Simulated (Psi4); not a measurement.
**B2PLYP/aug-pcseg-1 (density fitting, density fitting for correlation, sweep point 2) run of [AlH4]− (SMILES [H][Al-]([H])([H])[H])**

What is the vertical ionisation energy of [AlH4]− at B2PLYP/aug-pcseg-1 (density fitting, density fitting for correlation, sweep point 2)? 

The calculation is run with Psi4 1.11.

### Step 1. The system as given

The species is [AlH4]− (5 atoms), meant as a singlet with charge -1. As SMILES, `[H][Al-]([H])([H])[H]`. Geometry: a GFN2-xTB relaxation, a rough one for these elements and not checked as a minimum.

Bond lengths: Al1–H2 1.627 Å, Al1–H3 1.628 Å, Al1–H4 1.628 Å, Al1–H5 1.628 Å. Angles: H2–Al1–H3 109.3°, H2–Al1–H4 109.4°, H2–Al1–H5 109.6°, H3–Al1–H4 109.3°, H3–Al1–H5 109.5°, H4–Al1–H5 109.6°.

### Step 2. The energy at B2PLYP/aug-pcseg-1 (density fitting, density fitting for correlation, sweep point 2)

alh4.dat reads:

```
memory 1600 mb

molecule m {
  -1 1
  Al    -0.001450    -0.001080    -0.000010
  H      0.012860    -0.019320     1.627070
  H      1.530040     0.013000    -0.552880
  H     -0.773910     1.334120    -0.520140
  H     -0.767540    -1.326720    -0.554050
  symmetry c1
}

set globals {
  basis aug-pcseg-1
  reference rks
  puream true
  scf_type df
  dft_radial_points 99
  dft_spherical_points 590
  num_frozen_docc 5
}

energy("b2plyp")
```

Run with:

```
$ psi4 alh4.dat alh4.out -n 1
```

alh4.out:

```text
[...]
  Running in c1 symmetry.
[...]
  Nuclear repulsion =   18.097726282604977
[...]
  Multiplicity = 1
[...]
  Nalpha       = 9
  Nbeta        = 9
[...]
    Number of basis functions: 63
[...]
   @DF-RKS iter   1:  -244.60911162017126   -5.62518e-01   3.28912e-03 DIIS/ADIIS
[...]
   @DF-RKS iter   6:  -244.66039703283124   -7.67994e-09   9.71070e-08 DIIS
[...]
    Orbital Energies [Eh]
    ---------------------
    Doubly Occupied:
       1A    -56.781233     2A     -4.190458     3A     -2.649445
       4A     -2.649440     5A     -2.649431     6A     -0.272225
       7A     -0.128898     8A     -0.128662     9A     -0.128424
[...]
  @DF-RKS Final Energy:  -244.66039703283124
   => Energetics <=
    Nuclear Repulsion Energy =             18.0977262826049774
    One-Electron Energy =                -379.4221586486835349
    Two-Electron Energy =                 126.3599188929806445
    DFT Exchange-Correlation Energy =      -9.6958835597333355
    Empirical Dispersion Energy =           0.0000000000000000
    VV10 Nonlocal Energy =                  0.0000000000000000
    Total Energy =                       -244.6603970328312414
[...]
 Multipole Moments:
 ------------------------------------------------------------------------------------
     Multipole            Electronic (a.u.)      Nuclear  (a.u.)        Total (a.u.)
 ------------------------------------------------------------------------------------
 L = 1.  Multiply by 2.5417464519 to convert [e a0] to [Debye]
 Dipole X            :         -0.0116160            0.0061317           -0.0054843
 Dipole Y            :         -0.0083885            0.0045670           -0.0038215
 Dipole Z            :          0.0004734            0.0000338            0.0005072
 Magnitude           :                                                    0.0067036
[...]
```

It took 4.8 s on 1 thread of Intel Xeon 6975P-C (Granite Rapids), shared host; peak memory 0.73 GiB.

### Step 3. Doublet neutral AlH4

input.inp reads:

```
memory 1.6 GB

molecule {
  0 2
  Al    -0.001450    -0.001080    -0.000010
  H      0.012860    -0.019320     1.627070
  H      1.530040     0.013000    -0.552880
  H     -0.773910     1.334120    -0.520140
  H     -0.767540    -1.326720    -0.554050
  symmetry c1
}

set reference uks
set puream true
set scf_type df
set dft_radial_points 99
set dft_spherical_points 590
set num_frozen_docc 5
set maxiter 150

energy("b2plyp/aug-pcseg-1")
```

Run with:

```
$ psi4 -i input.inp -o input.out -n 1
```

input.out:

```text
[...]
  Running in c1 symmetry.
[...]
  Nuclear repulsion =   18.097726282604977
[...]
  Multiplicity = 2
[...]
  Nalpha       = 9
  Nbeta        = 8
[...]
    Number of basis functions: 63
[...]
   @DF-UKS iter   1:  -244.46605710729966   -4.19463e-01   2.39942e-03 DIIS/ADIIS
[...]
   @DF-UKS iter  32:  -244.49376075444906   -1.47683e-07   7.04188e-07 DIIS
[...]
   @S^2 Observed:                7.679826185E-01
[...]
    Orbital Energies [Eh]
    ---------------------
    Alpha Occupied:
       1A    -57.036780     2A     -4.446843     3A     -2.910649
       4A     -2.903475     5A     -2.903141     6A     -0.580276
       7A     -0.445036     8A     -0.370608     9A     -0.343773
    Alpha Virtual:
      10A      0.006493    11A      0.018041    12A      0.018063
      13A      0.020778    14A      0.051455    15A      0.056043
      16A      0.057109    17A      0.069922    18A      0.073458
      19A      0.075222    20A      0.077014    21A      0.084776
      22A      0.086845    23A      0.157495    24A      0.173877
      25A      0.174136    26A      0.184434    27A      0.196515
[...]
  @DF-UKS Final Energy:  -244.49376075444906
   => Energetics <=
    Nuclear Repulsion Energy =             18.0977262826049774
    One-Electron Energy =                -375.0483039669348955
    Two-Electron Energy =                 122.0280613913744219
    DFT Exchange-Correlation Energy =      -9.5712444614935652
    Empirical Dispersion Energy =           0.0000000000000000
    VV10 Nonlocal Energy =                  0.0000000000000000
    Total Energy =                       -244.4937607544490561
[...]
 Multipole Moments:
 ------------------------------------------------------------------------------------
     Multipole            Electronic (a.u.)      Nuclear  (a.u.)        Total (a.u.)
 ------------------------------------------------------------------------------------
 L = 1.  Multiply by 2.5417464519 to convert [e a0] to [Debye]
 Dipole X            :          0.8885838            0.0061317            0.8947154
 Dipole Y            :          0.1685381            0.0045670            0.1731052
 Dipole Z            :         -0.2047222            0.0000338           -0.2046884
 Magnitude           :                                                    0.9340120
[...]
```

It took 19 s on 1 thread of Intel Xeon 6975P-C (Granite Rapids), shared host; peak memory 0.73 GiB.

### Step 4. Outcome

Level: B2PLYP/aug-pcseg-1 (density fitting, density fitting for correlation, sweep point 2), 5 core orbitals frozen.

| quantity | value |
| --- | --- |
| singlet [AlH4]−: total energy | -244.69480 Eh |
| singlet [AlH4]−: HOMO energy (SCF part's orbitals) | -3.49 eV |
| singlet [AlH4]−: LUMO energy (SCF part's orbitals) | 3.04 eV |
| singlet [AlH4]−: HOMO–LUMO gap (to an unbound level, set by the basis) | 6.54 eV |
| doublet neutral AlH4: total energy | -244.52309 Eh |
| doublet neutral AlH4: HOMO energy (SCF part's orbitals) (highest over α and β) | -9.02 eV |
| doublet neutral AlH4: LUMO energy (SCF part's orbitals) (lowest over α and β) | -5.64 eV |
| doublet neutral AlH4: ⟨S²⟩ | 0.768 |
| vertical detachment energy (to the doublet neutral) | 4.672 eV |

**Reading.** The vertical ionisation energy comes to 4.67 eV (108 kcal/mol). The negative HOMO energy of the first species, 3.49 eV, lies 1.18 eV below that difference.
